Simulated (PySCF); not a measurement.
# NEVPT2(12,9)/STO-6G run of SiHF (SMILES F[SiH])

Aim: the vertical ionisation energy of SiHF at NEVPT2(12,9)/STO-6G, from 2 runs. Input form: a Python script.

Program for the calculation: PySCF 2.14.0.

9 further runs of the same task are left out: 9 set aside as unsound or not needed.

## 1. Starting point

SiHF: 3 atoms, total charge 0, spin state singlet. As SMILES, `F[SiH]`. The shape is that of a PBE0-D4/def2-TZVP optimisation.

Bond lengths: F1–Si2 1.612 Å, Si2–H3 1.541 Å. Angles: F1–Si2–H3 96.3°.

## 2. The energy at NEVPT2(12,9)/STO-6G

Input file calc.py:

```python
import numpy
from pyscf import gto, scf, mp, mcscf, mrpt

molecule = gto.M(
    atom='''
F     -2.060179     0.046109    -1.138182
Si     0.353001     1.189394     0.328434
H      1.686392    -1.357957     0.784803
''',
    spin=0,
    max_memory=1860,
    basis='sto-6g',
    verbose=3,
    unit='bohr',
)

calc0 = scf.RHF(molecule)
calc0.conv_tol = 1e-10
calc0.kernel()
if not calc0.converged:
    calc0 = calc0.newton().run(calc0.mo_coeff, calc0.mo_occ)

pt = mp.MP2(scf.addons.convert_to_uhf(calc0)).run()
noons, natorbs = mcscf.addons.make_natural_orbitals(pt)
print('natural occupations', numpy.round(noons[:40], 4))
cas = mcscf.CASSCF(calc0, 9, 12)
cas.fix_spin_(ss=0.0)
cas.natorb = True
cas.kernel(natorbs)
e_pt2 = mrpt.NEVPT(cas).kernel()
etot = cas.e_tot + e_pt2
print(f'total energy: {etot:.8f} hartree')
```

Run with:

```sh
$ OMP_NUM_THREADS=1 python calc.py
```

Standard output:

```text
converged SCF energy = -387.38034488892
E(UMP2) = -387.435361683319  E_corr = -0.0550167943997941
E(SCS-UMP2) = -387.43923332712  E_corr = -0.058888438200538
natural occupations [2.     2.     2.     1.9998 1.9998 1.9998 1.9997 1.9977 1.9905 1.9866
 1.985  1.9789 0.0233 0.0219 0.017 ]
CASSCF energy = -387.454765985137
CASCI E = -387.454765985137  E(CI) = -39.9388430108630  S^2 = 0.0000000
Sr    (-1)',   E = -0.00000000000000
Si    (+1)',   E = -0.00024113750069
Sijrs (0)  ,   E = 0.00000000000000
Sijr  (+1) ,   E = -0.00000000000000
Srsi  (-1) ,   E = -0.00000000000000
Srs   (-2) ,   E = 0.00000000000000
Sij   (+2) ,   E = -0.00206383488914
Sir   (0)' ,   E = -0.00000000000000
Nevpt2 Energy = -0.002304972389838
total energy: -387.45707096 hartree
```

It took 6.6 s on 1 thread of Arm Neoverse N1, shared host; peak memory 0.14 GiB.

## 3. The doublet cation, same level

Input file input.xyz:

```xyz
3

F     -1.090200     0.024400    -0.602300
Si     0.186800     0.629400     0.173800
H      0.892400    -0.718600     0.415300
```

Input file job.py:

```python
import numpy
from pyscf import gto, scf, mp, mcscf, mrpt

molecule = gto.Mole()
molecule.atom = 'input.xyz'
molecule.basis = 'sto-6g'
molecule.verbose = 3
molecule.max_memory = 1860
molecule.charge = 1
molecule.spin = 1
molecule.build()

hf = molecule.ROHF()
hf.conv_tol = 1e-10
hf.kernel()
if not hf.converged:
    hf = hf.newton().run(hf.mo_coeff, hf.mo_occ)

pt = mp.MP2(scf.addons.convert_to_uhf(hf)).run()
noons, natorbs = mcscf.addons.make_natural_orbitals(pt)
print('natural occupations', numpy.round(noons[:40], 4))
cas = mcscf.CASSCF(hf, 9, 11)
cas.fix_spin_(ss=0.75)
cas.natorb = True
cas.kernel(natorbs)
e_pt2 = mrpt.NEVPT(cas).kernel()
e_final = cas.e_tot + e_pt2
print('Final energy', e_final)
```

Run with:

```sh
$ OMP_NUM_THREADS=1 python job.py
```

Standard output:

```text
converged SCF energy = -387.153962976781
E(UMP2) = -387.218106108996  E_corr = -0.0641431322146089
E(SCS-UMP2) = -387.219666861652  E_corr = -0.065703884870444
natural occupations [2.     2.     2.     1.9998 1.9998 1.9998 1.9994 1.9924 1.9856 1.9808
 1.9729 1.0073 0.0251 0.0234 0.0137]
CASSCF energy = -387.247220869013
CASCI E = -387.247220869013  E(CI) = -39.6877600011690  S^2 = 0.7500000
Sr    (-1)',   E = -0.00000000000000
Si    (+1)',   E = -0.00032379222904
Sijrs (0)  ,   E = 0.00000000000000
Sijr  (+1) ,   E = -0.00000000000000
Srsi  (-1) ,   E = -0.00000000000000
Srs   (-2) ,   E = 0.00000000000000
Sij   (+2) ,   E = -0.00230806078202
Sir   (0)' ,   E = -0.00000000000000
Nevpt2 Energy = -0.002631853011063
Final energy -387.24985272202366
```

It took 9.6 s on 1 thread of Arm Neoverse N1, shared host; peak memory 0.14 GiB.

## 4. Summary of results

At NEVPT2(12,9)/STO-6G:

| quantity | value |
| --- | --- |
| singlet SiHF: total energy | -387.45707 Eh |
| singlet SiHF: dipole moment (Hartree–Fock density) | 0.81 D |
| singlet SiHF: HOMO energy (Hartree–Fock orbitals) | -6.35 eV |
| singlet SiHF: LUMO energy (Hartree–Fock orbitals) | 6.29 eV |
| singlet SiHF: HOMO–LUMO gap (Hartree–Fock orbitals) | 12.64 eV |
| doublet cation: total energy | -387.24985 Eh |
| vertical ionisation energy (to the doublet cation) | 5.639 eV |

In words: Removing an electron at fixed nuclei costs 5.64 eV (130 kcal/mol). In a minimal basis such a difference can be off by several eV, whatever the method.
